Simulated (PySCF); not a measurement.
# C5H10 (SMILES C/C=C/CC): levels of theory compared

Aim: a comparison of 6 runs (HF/STO-3G, B3LYP/6-31G*, CAM-B3LYP/cc-pVDZ, M06-L/cc-pVDZ, r2SCAN/cc-pVDZ, wB97M-V/cc-pVDZ) of C5H10. Input form: a Python script.

Program for the calculation: PySCF 2.14.0.

1 further run of the same task is left out (set aside as unsound or not needed).

## Step 1: The structure to begin with

C5H10: 15 atoms, total charge 0, spin state singlet. As SMILES, `C/C=C/CC`. One bond was lengthened or shortened from a relaxed shape.

Bond lengths: C1–C2 1.717 Å, C2–C3 1.322 Å, C3–C4 1.496 Å, C4–C5 1.528 Å, C1–H6 1.087 Å, C1–H7 1.090 Å, C1–H8 1.090 Å, C2–H9 1.083 Å, C3–H10 1.083 Å, C4–H11 1.095 Å, C4–H12 1.092 Å, C5–H13 1.088 Å, C5–H14 1.088 Å, C5–H15 1.088 Å. Some angles: C1–C2–C3 124.8°, C2–C3–C4 124.9°, C3–C4–C5 111.4°, C1–C2–H9 115.2°, C3–C2–H9 119.9°, C2–C1–H6 111.1°, C2–C1–H7 110.3°, C2–C1–H8 110.2°, C2–C3–H10 119.9°, C4–C3–H10 115.2°.

## Step 2: A single-point energy at HF/STO-3G (run 1)

run.py reads:

```python
from pyscf import gto

mol = gto.Mole()
mol.atom = '''
C     -1.901597    -4.280553     2.358352
C      0.146095    -2.285170     0.825130
C     -0.536418    -0.269626    -0.483902
C      1.244914     1.469848    -1.823661
C      0.895503     4.202978    -0.958753
H     -3.841420    -3.625989     2.182702
H     -1.419037    -4.402062     4.356340
H     -1.769543    -6.179009     1.569939
H      2.125999    -2.785456     0.971187
H     -2.516038     0.230263    -0.628107
H      0.890930     1.362682    -3.859822
H      3.190935     0.873564    -1.485457
H     -1.025951     4.835204    -1.327287
H      2.192744     5.447306    -1.956112
H      1.254362     4.364795     1.059532
'''
mol.max_memory = 1860
mol.unit = 'bohr'
mol.basis = 'sto-3g'
mol.verbose = 4
mol.build()

myscf = mol.RHF()
myscf.conv_tol = 1e-10
myscf.kernel()
if not myscf.converged:
    myscf = myscf.newton().run(myscf.mo_coeff, myscf.mo_occ)

etot = myscf.e_tot
print(f'total energy: {etot:.8f} hartree')
```

Command:

```bash
OMP_NUM_THREADS=1 python run.py
```

Standard output:

```text
PySCF version 2.14.0

[... 67 lines left out ...]
converged SCF energy = -192.802709787562
total energy: -192.80270979 hartree
```

It took 1.3 s on 1 thread of Intel Xeon at 2.70GHz, shared host; peak memory 0.12 GiB.

## Step 3: A single-point energy at B3LYP/6-31G(d) (spherical functions) (run 2)

job.py reads:

```python
from pyscf import gto, dft

molecule = gto.M(
    atom='''
C     -1.901597    -4.280553     2.358352
C      0.146095    -2.285170     0.825130
C     -0.536418    -0.269626    -0.483902
C      1.244914     1.469848    -1.823661
C      0.895503     4.202978    -0.958753
H     -3.841420    -3.625989     2.182702
H     -1.419037    -4.402062     4.356340
H     -1.769543    -6.179009     1.569939
H      2.125999    -2.785456     0.971187
H     -2.516038     0.230263    -0.628107
H      0.890930     1.362682    -3.859822
H      3.190935     0.873564    -1.485457
H     -1.025951     4.835204    -1.327287
H      2.192744     5.447306    -1.956112
H      1.254362     4.364795     1.059532
''',
    verbose=4,
    unit='bohr',
    basis='6-31g*',
    max_memory=1860,
    charge=0,
)

myscf = dft.RKS(molecule, xc='b3lyp')
myscf.grids.level = 5
myscf.conv_tol = 1e-10
myscf.kernel()
if not myscf.converged:
    myscf = myscf.newton().run(myscf.mo_coeff, myscf.mo_occ)

e_tot = myscf.e_tot
print('E(%s) = %.9f' % ('B3LYP', e_tot))
```

Command:

```bash
OMP_NUM_THREADS=1 python job.py
```

Standard output:

```text
PySCF version 2.14.0

[... 83 lines left out ...]
converged SCF energy = -196.518793734587
E(B3LYP) = -196.518793735
```

Run time: 32 s. Hardware: 1 thread of Intel Xeon at 2.70GHz, shared host; peak memory 0.47 GiB.

Runs 3 to 5 aren't shown in full; the table further down has their settings and results.

## Step 4: A single-point energy at wB97M-V/cc-pVDZ (run 6)

input.py reads:

```python
from pyscf import gto, dft

molecule = gto.M(
    atom='''
C   -1.006282  -2.265171   1.247986
C    0.077310  -1.209260   0.436640
C   -0.283860  -0.142680  -0.256070
C    0.658780   0.777810  -0.965040
C    0.473880   2.224120  -0.507350
H   -2.032792  -1.918791   1.155036
H   -0.750922  -2.329471   2.305276
H   -0.936402  -3.269791   0.830776
H    1.125030  -1.474000   0.513930
H   -1.331430   0.121850  -0.332380
H    0.471460   0.721100  -2.042530
H    1.688570   0.462270  -0.786070
H   -0.542910   2.558680  -0.702370
H    1.160350   2.882590  -1.035130
H    0.663780   2.309750   0.560680
''',
    verbose=4,
    basis='cc-pvdz',
    max_memory=1860,
    spin=0,
)

myscf = dft.RKS(molecule, xc='wb97m-v')
myscf.conv_tol = 1e-10
myscf.grids.level = 5
myscf.nlcgrids.level = 1
myscf.kernel()
if not myscf.converged:
    myscf = myscf.newton().run(myscf.mo_coeff, myscf.mo_occ)

energy = myscf.e_tot
print(f'total energy: {energy:.8f} hartree')
```

Command:

```bash
OMP_NUM_THREADS=1 python input.py
```

Standard output:

```text
PySCF version 2.14.0

[... 93 lines left out ...]
converged SCF energy = -196.396329142514
total energy: -196.39632914 hartree
```

Wall time 4.1 min (1 thread of Intel Xeon at 2.70GHz, shared host); peak memory 0.74 GiB.

## Step 5: All runs side by side

```tsv
run	level	integration grid	nlc grid	energy (Eh)	dipole moment (D)	HOMO energy (eV)	LUMO energy (eV)	wall time
1	HF/STO-3G	–	–	-192.802710	0.04	-8.09	9.03	1.3 s
2	B3LYP/6-31G* (spherical functions)	5	–	-196.518794	0.09	-6.59	1.01	32 s
3	CAM-B3LYP/cc-pVDZ	5	–	-196.392972	0.11	-8.33	2.17	77 s
4	M06-L/cc-pVDZ	5	–	-196.492923	0.16	-6.02	0.15	77 s
5	r2SCAN/cc-pVDZ	5	–	-196.394368	0.15	-6.08	0.08	72 s
6	wB97M-V/cc-pVDZ	5	1	-196.396329	0.11	-9.26	3.11	4.1 min
```

## Step 6: What came out

```
            quantity          value
 run 6: total energy  -196.39633 Eh
run 6: dipole moment         0.11 D
  run 6: HOMO energy       -9.26 eV
  run 6: LUMO energy        3.11 eV
run 6: HOMO–LUMO gap       12.37 eV
```

The dipole moment (its size) runs from 0.04 D (HF/STO-3G) to 0.16 D (M06-L/cc-pVDZ). The two ends differ in method and basis. The HOMO–LUMO gap runs from 6.16 eV (r2SCAN/cc-pVDZ) to 17.13 eV (HF/STO-3G). Totals of different functionals can't be ranked against each other. In run 1 the basis is minimal, so the values are rough. All runs together took 8.4 min, the longest 4.1 min.
